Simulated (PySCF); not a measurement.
PySCF job for Li(F) cation (FLi), SMILES [Li][F] (connectivity only; charge and spin as stated), charge +1, multiplicity 2, B3LYP/def2-TZVPD. Geometry: B3LYP-D3(BJ)/def2-TZVPD. The spin state was assumed, not searched.

```python
import numpy as np
from pyscf import gto, scf, dft, lo
from pyscf.data import radii
from pyscf.prop.polarizability import uks as pol

mol = gto.M(
    atom='''
    Li    0.00000000    0.00000000   -1.53240134
    F     0.00000000    0.00000000    0.51080045
    ''',
    basis='def2-TZVPD',
    charge=1,
    spin=1,
    max_memory=1600,
    verbose=4,
)
mf = dft.UKS(mol, xc='b3lyp').density_fit(auxbasis='def2-universal-jkfit')
mf.grids.level = 3
mf.conv_tol = 1e-10
mf.max_cycle = 100
mf.kernel()
fine, coarse = mf.grids, dft.Grids(mol).set(level=1).build(with_non0tab=True)
for _ in range(3):  # follow internal instabilities
    mf.grids = coarse
    mo, _, stable, _ = mf.stability(return_status=True, nroots=4)
    mf.grids = fine
    if stable:
        break
    mf.kernel(mf.make_rdm1(mo, mf.mo_occ))
mf.analyze()

dm = mf.make_rdm1()
dma, dmb = (dm[0], dm[1]) if dm.ndim == 3 else (dm / 2, dm / 2)
S, Zs, sl = mol.intor('int1e_ovlp'), mol.atom_charges(), mol.aoslice_by_atom()[:, 2:]
def atom_sum(d, blocks=sl):
    return np.array([d[p0:p1].sum() for p0, p1 in blocks])
pop = {'Mulliken': (atom_sum(np.diag(dma @ S)), atom_sum(np.diag(dmb @ S)))}
for name, c in (('lowdin', lo.orth_ao(mol, 'lowdin', pre_orth_ao=None)), ('meta_lowdin', lo.orth_ao(mol, 'meta_lowdin'))):
    c = S @ c
    pop[name] = (atom_sum(np.diag(c.T @ dma @ c)), atom_sum(np.diag(c.T @ dmb @ c)))

for name, (a, b) in pop.items():
    print(name, 'charges', (Zs - a - b).round(4), 'spin', (a - b).round(4))
PS, RS = (dma + dmb) @ S, (dma - dmb) @ S
mayer = np.array([[(PS[a:b, c:d] * PS[c:d, a:b].T + RS[a:b, c:d] * RS[c:d, a:b].T).sum() for c, d in sl] for a, b in sl])
c = S @ lo.orth_ao(mol, 'lowdin', pre_orth_ao=None)
wa, wb = c.T @ dma @ c, c.T @ dmb @ c
wiberg = np.array([[2 * (wa[a:b, e:f]**2 + wb[a:b, e:f]**2).sum() for e, f in sl] for a, b in sl])
for i in range(mol.natm):
    for j in range(i):
        if max(mayer[i, j], wiberg[i, j]) > 0.1:
            print(f'bond order {mol.atom_symbol(j)}{j + 1}-{mol.atom_symbol(i)}{i + 1}: Mayer {mayer[i, j]:.3f}, Wiberg (Lowdin) {wiberg[i, j]:.3f}')
# multipoles about the centre of nuclear charge
Zn = np.array([gto.charge(mol.atom_pure_symbol(i)) for i in range(mol.natm)])
O = Zn @ mol.atom_coords() / Zn.sum()
R = mol.atom_coords() - O
with mol.with_common_orig(O):
    r, rr = mol.intor('int1e_r'), mol.intor('int1e_rr').reshape(3, 3, mol.nao, mol.nao)
dip = (Zs @ R - np.einsum('xij,ij->x', r, dma + dmb)) * 2.541746473
q2 = np.einsum('a,ax,ay->xy', Zs, R, R) - np.einsum('xyij,ij->xy', rr, dma + dmb)
quad = (1.5 * q2 - 0.5 * np.trace(q2) * np.eye(3)) * 1.3450342
print('dipole / D', dip.round(4), 'traceless quadrupole (Buckingham) / D A', quad.round(4))
# charges fitted to the electrostatic potential on shells of 1.4 to 2.0 van der Waals radii
rv = radii.VDW[Zn]
leb = dft.LebedevGrid.MakeAngularGrid(50)[:, :3]
pts = np.vstack([p for s in (1.4, 1.6, 1.8, 2.0) for i in range(mol.natm) for p in [mol.atom_coord(i) + s * rv[i] * leb]
                 for p in [p[(np.linalg.norm(p[:, None] - mol.atom_coords(), axis=2) >= s * rv - 1e-6).all(1)]]])
A = 1 / np.linalg.norm(pts[:, None] - mol.atom_coords(), axis=2)
V = A @ Zs - np.hstack([np.einsum('gij,ij->g', mol.intor('int1e_grids', grids=p), dma + dmb) for p in np.array_split(pts, 40)])
n = mol.natm
esp = np.linalg.solve(np.block([[A.T @ A, np.ones((n, 1))], [np.ones((1, n)), np.zeros((1, 1))]]), np.r_[A.T @ V, mol.charge])[:n]
print('ESP charges', esp.round(4))
p = pol.Polarizability(mf)
p.max_cycle_cphf = 60
try:
    alpha = p.polarizability()
except RuntimeError as err:
    print('polarisability failed:', err)
```

Output:

```
PySCF version 2.14.0

[INPUT] verbose = 4
[INPUT] num. atoms = 2
[INPUT] num. electrons = 11
[INPUT] charge = 1
[INPUT] spin (= nelec alpha-beta = 2S) = 1
[INPUT] symmetry False subgroup None
[INPUT] Mole.unit = angstrom
[INPUT] Symbol           X                Y                Z      unit          X                Y                Z       unit  Magmom
[INPUT]  1 Li     0.000000000000   0.000000000000  -1.532401340000 AA    0.000000000000   0.000000000000  -2.895818845517 Bohr   0.0
[INPUT]  2 F      0.000000000000   0.000000000000   0.510800450000 AA    0.000000000000   0.000000000000   0.965272954805 Bohr   0.0

nuclear repulsion = 6.99284072907943
number of shells = 23
number of NR pGTOs = 78
number of NR cGTOs = 57
basis = def2-TZVPD
ecp = {}


[settings echo left out]
init E= -107.218865848311
  alpha nocc = 6  HOMO = -0.495469343489007  LUMO = -0.0928191456480931

WARN: beta  nocc = 5  HOMO -0.495469343489093 >= LUMO -0.495469343489087


WARN: HOMO -0.495469343489007 >= LUMO -0.495469343489087

cycle= 1 E= -107.061368796907  delta_E= 0.157  |g|= 0.14  |ddm|= 0.671
  alpha nocc = 6  HOMO = -0.765384739960667  LUMO = -0.250098167776436
  beta  nocc = 5  HOMO = -0.735577631493977  LUMO = -0.566805708645283
  HOMO = -0.735577631494  LUMO = -0.566805708645  gap/eV = 4.59252
cycle= 2 E= -107.066581354704  delta_E= -0.00521  |g|= 0.074  |ddm|= 0.0828
  alpha nocc = 6  HOMO = -0.728424082435194  LUMO = -0.245867569127832
  beta  nocc = 5  HOMO = -0.69827556373006  LUMO = -0.525977762492417
  HOMO = -0.69827556373  LUMO = -0.525977762492  gap/eV = 4.68846
cycle= 3 E= -107.067691262196  delta_E= -0.00111  |g|= 0.0373  |ddm|= 0.0412
  alpha nocc = 6  HOMO = -0.739699386818979  LUMO = -0.244770238040324
  beta  nocc = 5  HOMO = -0.708779932750138  LUMO = -0.533549653229819
  HOMO = -0.70877993275  LUMO = -0.53354965323  gap/eV = 4.76826
cycle= 4 E= -107.068071309797  delta_E= -0.00038  |g|= 0.00202  |ddm|= 0.0142
  alpha nocc = 6  HOMO = -0.739613262318652  LUMO = -0.244944934956237
  beta  nocc = 5  HOMO = -0.708303441877578  LUMO = -0.533035431262185
  HOMO = -0.708303441878  LUMO = -0.533035431262  gap/eV = 4.76929
cycle= 5 E= -107.068072990537  delta_E= -1.68e-06  |g|= 0.000488  |ddm|= 0.00118
  alpha nocc = 6  HOMO = -0.739749596624102  LUMO = -0.244937296230511
  beta  nocc = 5  HOMO = -0.708292758583062  LUMO = -0.533067900400319
  HOMO = -0.708292758583  LUMO = -0.5330679004  gap/eV = 4.76811
cycle= 6 E= -107.068073097072  delta_E= -1.07e-07  |g|= 7.73e-05  |ddm|= 0.000303
  alpha nocc = 6  HOMO = -0.739774424556403  LUMO = -0.244936208799153
  beta  nocc = 5  HOMO = -0.708273009361676  LUMO = -0.533065139806489
  HOMO = -0.708273009362  LUMO = -0.533065139806  gap/eV = 4.76765
cycle= 7 E= -107.068073101339  delta_E= -4.27e-09  |g|= 9.5e-06  |ddm|= 7.71e-05
  alpha nocc = 6  HOMO = -0.739773866747406  LUMO = -0.244935877387114
  beta  nocc = 5  HOMO = -0.708269254870536  LUMO = -0.533062793662552
  HOMO = -0.708269254871  LUMO = -0.533062793663  gap/eV = 4.76761
cycle= 8 E= -107.068073101473  delta_E= -1.34e-10  |g|= 4.7e-06  |ddm|= 1.35e-05
  alpha nocc = 6  HOMO = -0.739773951693606  LUMO = -0.244935787286877
  beta  nocc = 5  HOMO = -0.708269139149455  LUMO = -0.533062770691409
  HOMO = -0.708269139149  LUMO = -0.533062770691  gap/eV = 4.76761
cycle= 9 E= -107.068073101577  delta_E= -1.04e-10  |g|= 4.64e-06  |ddm|= 1.24e-05
  alpha nocc = 6  HOMO = -0.739773967905186  LUMO = -0.244935782374277
  beta  nocc = 5  HOMO = -0.708269163856953  LUMO = -0.533062785236496
  HOMO = -0.708269163857  LUMO = -0.533062785236  gap/eV = 4.76761
cycle= 10 E= -107.068073101689  delta_E= -1.11e-10  |g|= 4.64e-06  |ddm|= 1.33e-05
  alpha nocc = 6  HOMO = -0.739773965269426  LUMO = -0.244935782711835
  beta  nocc = 5  HOMO = -0.708269164189987  LUMO = -0.53306278357023
  HOMO = -0.70826916419  LUMO = -0.53306278357  gap/eV = 4.76761
cycle= 11 E= -107.068073101748  delta_E= -5.94e-11  |g|= 4.64e-06  |ddm|= 7.13e-06
  alpha nocc = 6  HOMO = -0.739773962587238  LUMO = -0.24493578354609
  beta  nocc = 5  HOMO = -0.708269164333147  LUMO = -0.5330627817711
  HOMO = -0.708269164333  LUMO = -0.533062781771  gap/eV = 4.76761
Extra cycle  E= -107.068073101848  delta_E= -9.96e-11  |g|= 4.64e-06  |ddm|= 1.19e-05
converged SCF energy = -107.068073101848  <S^2> = 0.75171263  2S+1 = 2.0017119
tot grids = 10384
uhf_internal: lowest eigs of H = [1.26899149e-04 3.24912580e-02 8.31187210e-01 8.54330588e-01]
<class 'pyscf.df.df_jk.DFUKS'> wavefunction is stable in the internal stability analysis
**** SCF Summaries ****
Total Energy =                        -107.068073101847574
Nuclear Repulsion Energy =               6.992840729079431
One-electron Energy =                 -159.720296179097630
Two-electron Energy =                   45.659382348170624
Two-electron Coulomb Energy =           57.726041296279632
DFT Exchange-Correlation Energy =      -12.066658948109009
HOMO-LUMO gap [eV] =                     4.767608509063634
[...]
MO #24  energy= 0.336303992124232  | 0.341598360977993  occ= 0 | 0
MO #25  energy= 0.342804628948224  | 0.342705264790435  occ= 0 | 0
MO #26  energy= 0.422705427336252  | 0.427308190824853  occ= 0 | 0
MO #27  energy= 0.451122182360242  | 0.485543970306321  occ= 0 | 0
MO #28  energy= 0.47830820732323   | 0.502253214632093  occ= 0 | 0
MO #29  energy= 0.661181967891402  | 0.666049898180631  occ= 0 | 0
MO #30  energy= 0.783869602231931  | 0.802176340939859  occ= 0 | 0
MO #31  energy= 1.25669724670496   | 1.25842707844187   occ= 0 | 0
MO #32  energy= 1.88108644838487   | 1.94671686484693   occ= 0 | 0
MO #33  energy= 1.88694208183895   | 1.95279097759648   occ= 0 | 0
MO #34  energy= 1.90592393514627   | 1.96062726238922   occ= 0 | 0
MO #35  energy= 1.95291296694991   | 1.96555549926592   occ= 0 | 0
MO #36  energy= 1.99128758187421   | 2.01208632060162   occ= 0 | 0
MO #37  energy= 2.89696744040094   | 2.98631520805762   occ= 0 | 0
MO #38  energy= 2.9641580481628    | 3.0230889842865    occ= 0 | 0
MO #39  energy= 3.03416587763761   | 3.05602785981124   occ= 0 | 0
MO #40  energy= 3.66946238116466   | 3.72101692520967   occ= 0 | 0
MO #41  energy= 5.50565797737688   | 5.50564640997429   occ= 0 | 0
MO #42  energy= 5.50598743491112   | 5.50596517912512   occ= 0 | 0
MO #43  energy= 5.63533775717903   | 5.63567472776643   occ= 0 | 0
MO #44  energy= 6.46974743498973   | 6.56032385038513   occ= 0 | 0
MO #45  energy= 6.48352365859946   | 6.56056762945404   occ= 0 | 0
MO #46  energy= 6.48369993441526   | 6.56124965180913   occ= 0 | 0
MO #47  energy= 6.50761718162452   | 6.56583280373203   occ= 0 | 0
MO #48  energy= 6.50904775327931   | 6.57206185154608   occ= 0 | 0
MO #49  energy= 6.5563087623331    | 6.57818401004778   occ= 0 | 0
MO #50  energy= 6.56998667535499   | 6.58164364423769   occ= 0 | 0
MO #51  energy= 8.00133433933362   | 8.11952736239533   occ= 0 | 0
MO #52  energy= 8.01698638355791   | 8.12647972605467   occ= 0 | 0
MO #53  energy= 8.03025397520581   | 8.13013682815155   occ= 0 | 0
MO #54  energy= 8.10238618816515   | 8.14044530539829   occ= 0 | 0
MO #55  energy= 8.1272817123769    | 8.1785499406683    occ= 0 | 0
MO #56  energy= 13.8238419681751   | 13.8237781156486   occ= 0 | 0
MO #57  energy= 56.4256308290984   | 56.4585887059664   occ= 0 | 0

To work with the spin densities directly, `use mulliken_meta_spin()` only printing them here.

 ** Mulliken spin pop alpha/beta on meta-lowdin orthogonal AOs **
 ** Mulliken Spin Density (per AO)  **
spin_pop of  0 Li 1s       -0.00000
spin_pop of  0 Li 2s       -0.00239
spin_pop of  0 Li 3s       -0.00004
spin_pop of  0 Li 4s       -0.00001
spin_pop of  0 Li 5s       -0.00000
spin_pop of  0 Li 2px       0.00004
spin_pop of  0 Li 2py       0.00002
spin_pop of  0 Li 2pz      -0.00027
spin_pop of  0 Li 3px       0.00003
spin_pop of  0 Li 3py       0.00000
spin_pop of  0 Li 3pz      -0.00028
spin_pop of  0 Li 4px      -0.00000
spin_pop of  0 Li 4py      -0.00000
spin_pop of  0 Li 4pz       0.00000
spin_pop of  0 Li 5px       0.00002
spin_pop of  0 Li 5py       0.00002
spin_pop of  0 Li 5pz      -0.00010
spin_pop of  1 F 1s       -0.00001
spin_pop of  1 F 2s        0.00148
spin_pop of  1 F 3s       -0.00010
spin_pop of  1 F 4s        0.00002
spin_pop of  1 F 5s       -0.00001
spin_pop of  1 F 6s       -0.00001
spin_pop of  1 F 2px       0.61088
spin_pop of  1 F 2py       0.38570
spin_pop of  1 F 2pz       0.00185
spin_pop of  1 F 3px       0.00166
spin_pop of  1 F 3py       0.00118
spin_pop of  1 F 3pz      -0.00001
spin_pop of  1 F 4px       0.00002
spin_pop of  1 F 4py       0.00000
spin_pop of  1 F 4pz      -0.00009
spin_pop of  1 F 5px       0.00001
spin_pop of  1 F 5py      -0.00002
spin_pop of  1 F 5pz      -0.00017
spin_pop of  1 F 3dxy      0.00019
spin_pop of  1 F 3dyz      0.00007
spin_pop of  1 F 3dz^2    -0.00005
spin_pop of  1 F 3dxz      0.00011
spin_pop of  1 F 3dx2-y2    0.00001
spin_pop of  1 F 4dxy     -0.00000
spin_pop of  1 F 4dyz      0.00004
spin_pop of  1 F 4dz^2    -0.00002
spin_pop of  1 F 4dxz      0.00007
spin_pop of  1 F 4dx2-y2   -0.00000
spin_pop of  1 F 5dxy     -0.00000
spin_pop of  1 F 5dyz      0.00002
spin_pop of  1 F 5dz^2    -0.00001
spin_pop of  1 F 5dxz      0.00005
spin_pop of  1 F 5dx2-y2   -0.00000
spin_pop of  1 F 4f-3      0.00003
spin_pop of  1 F 4f-2      0.00002
spin_pop of  1 F 4f-1      0.00000
spin_pop of  1 F 4f+0      0.00000
spin_pop of  1 F 4f+1      0.00001
spin_pop of  1 F 4f+2      0.00000
spin_pop of  1 F 4f+3      0.00003
 ** Mulliken Spin Density (per atom)  **
spin density of  0 Li =     -0.00297
spin density of  1 F =      1.00297
 ** Mulliken pop alpha/beta on meta-lowdin orthogonal AOs **
 ** Mulliken pop       alpha | beta **
pop of  0 Li 1s        0.99960 | 0.99960
pop of  0 Li 2s        0.01644 | 0.01882
pop of  0 Li 3s        0.00003 | 0.00007
pop of  0 Li 4s        0.00001 | 0.00002
pop of  0 Li 5s        0.00004 | 0.00005
pop of  0 Li 2px       0.00005 | 0.00001
pop of  0 Li 2py       0.00003 | 0.00001
pop of  0 Li 2pz       0.00061 | 0.00088
pop of  0 Li 3px       0.00009 | 0.00006
pop of  0 Li 3py       0.00011 | 0.00010
pop of  0 Li 3pz       0.00046 | 0.00074
pop of  0 Li 4px       0.00000 | 0.00001
pop of  0 Li 4py       0.00000 | 0.00001
pop of  0 Li 4pz       0.00001 | 0.00000
pop of  0 Li 5px       0.00004 | 0.00001
pop of  0 Li 5py       0.00003 | 0.00002
pop of  0 Li 5pz       0.00038 | 0.00048
pop of  1 F 1s        0.99998 | 0.99998
pop of  1 F 2s        0.98825 | 0.98678
pop of  1 F 3s        0.00071 | 0.00080
pop of  1 F 4s        0.00020 | 0.00019
pop of  1 F 5s        0.00002 | 0.00003
pop of  1 F 6s        0.00000 | 0.00002
pop of  1 F 2px       0.99750 | 0.38662
pop of  1 F 2py       0.99794 | 0.61224
pop of  1 F 2pz       0.99128 | 0.98943
pop of  1 F 3px       0.00167 | 0.00000
pop of  1 F 3py       0.00118 | 0.00001
pop of  1 F 3pz       0.00007 | 0.00008
pop of  1 F 4px       0.00004 | 0.00002
pop of  1 F 4py       0.00004 | 0.00004
pop of  1 F 4pz       0.00013 | 0.00021
pop of  1 F 5px       0.00009 | 0.00008
pop of  1 F 5py       0.00012 | 0.00013
pop of  1 F 5pz       0.00042 | 0.00059
pop of  1 F 3dxy      0.00023 | 0.00005
pop of  1 F 3dyz      0.00022 | 0.00015
pop of  1 F 3dz^2     0.00049 | 0.00055
pop of  1 F 3dxz      0.00021 | 0.00009
pop of  1 F 3dx2-y2    0.00001 | 0.00000
pop of  1 F 4dxy      0.00000 | 0.00000
pop of  1 F 4dyz      0.00017 | 0.00013
pop of  1 F 4dz^2     0.00038 | 0.00040
pop of  1 F 4dxz      0.00016 | 0.00008
pop of  1 F 4dx2-y2    0.00000 | 0.00000
pop of  1 F 5dxy      0.00000 | 0.00000
pop of  1 F 5dyz      0.00012 | 0.00010
pop of  1 F 5dz^2     0.00022 | 0.00023
pop of  1 F 5dxz      0.00011 | 0.00006
pop of  1 F 5dx2-y2    0.00000 | 0.00000
pop of  1 F 4f-3      0.00003 | 0.00000
pop of  1 F 4f-2      0.00002 | 0.00000
pop of  1 F 4f-1      0.00001 | 0.00000
pop of  1 F 4f+0      0.00001 | 0.00000
pop of  1 F 4f+1      0.00001 | 0.00000
pop of  1 F 4f+2      0.00000 | 0.00000
pop of  1 F 4f+3      0.00003 | 0.00000
In total             6.00000 | 5.00000
 [note: PySCF takes these on meta-Lowdin orbitals]
 ** Mulliken atomic charges   ( Nelec_alpha | Nelec_beta ) **
charge of  0Li =      0.96118  (     1.01793      1.02089 )
charge of  1F =      0.03882  (     4.98207      3.97911 )

WARN: System has nonzero charge 1; the dipole moment is origin-dependent.
Location of origin: [0. 0. 0.]

Dipole moment(X, Y, Z, Debye):  0.00000,  0.00000, -6.73225
Mulliken charges [0.9832 0.0168] spin [-0.0016  1.0016]
lowdin charges [0.9446 0.0554] spin [-0.0024  1.0024]
meta_lowdin charges [0.9612 0.0388] spin [-0.003  1.003]
bond order Li1-F2: Mayer 0.031, Wiberg (Lowdin) 0.221
dipole / D [ 0.      0.     -6.7322] traceless quadrupole (Buckingham) / D A [[-5.4555 -0.668  -0.    ]
 [-0.668  -5.7653  0.    ]
 [-0.      0.     11.2208]]
ESP charges [0.9319 0.0681]
Isotropic polarizability 4.01503781021
Polarizability anisotropy 0.717268131463
```

Self-consistency was reached. The state is one component of a ²Π state: the hole sits in one F 2pπ orbital, at an arbitrary angle about the bond, so the density is not cylindrical and the xx, yy and xy elements of the quadrupole depend on that angle. The printed polarizability anisotropy uses only the diagonal of the tensor; it leaves out the xy element (0.20 bohr³) and so is lower than the rotation-invariant value.
